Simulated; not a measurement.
C₂H₄Cl (SMILES [CH2-]CCl), charge -1, singlet, at the geometry of the source list (a gas-phase anion, which may not be bound at this level); R2SCAN/def2-SVP run with an electronic-structure code.

The input:
Input:
```yaml
crystal:
  periodic: [false, false, false]
  atoms:
    - {symbol: C, position_ang: [-0.52440100, 0.29802200, 0.00000000]}
    - {symbol: C, position_ang: [0.98142600, 0.13821800, 0.00000000]}
    - {symbol: Cl, position_ang: [-1.34795400, -1.28958400, 0.00000000]}
    - {symbol: H, position_ang: [-0.86938000, 0.83203500, 0.88524800]}
    - {symbol: H, position_ang: [-0.86938000, 0.83203500, -0.88524800]}
    - {symbol: H, position_ang: [1.31484500, -0.40536400, 0.88539800]}
    - {symbol: H, position_ang: [1.31484500, -0.40536400, -0.88539800]}
basis:
  gaussian:
    orbitals: def2-SVP
hamiltonian:
  xc: r2scan
total_charge: -1
```

Task: Write the output that the program gives for this input, abridged.

Result: 
```
Functional definition: r2SCAN
743 factors; their error is unknown
mean field evaluation 1: about -14647.2824 eV, gradient 4.3e1 eV
mean field evaluation 2: about -14621.6793 eV, gradient 8.8e1 eV
mean field evaluation 4: about -14652.2815 eV, gradient 8.2e0 eV
mean field evaluation 8: about -14652.4183 eV, gradient 2.3e-1 eV
mean field evaluation 16: about -14652.4185 eV, gradient 4.2e-5 eV
mean field -14652.41845172 eV, -538.4664463347 hartree, gradient 4.2e-5 eV, S^2 0.000000; 0 other end points of the search recorded, 0 dependent functions left out
reference -14652.41845869 eV, -538.4664465910 hartree; 17, 17 occupied and 49, 49 virtual orbitals, 743 factors
Total energy: -14652.41845869 eV, -538.4664465910 hartree
```
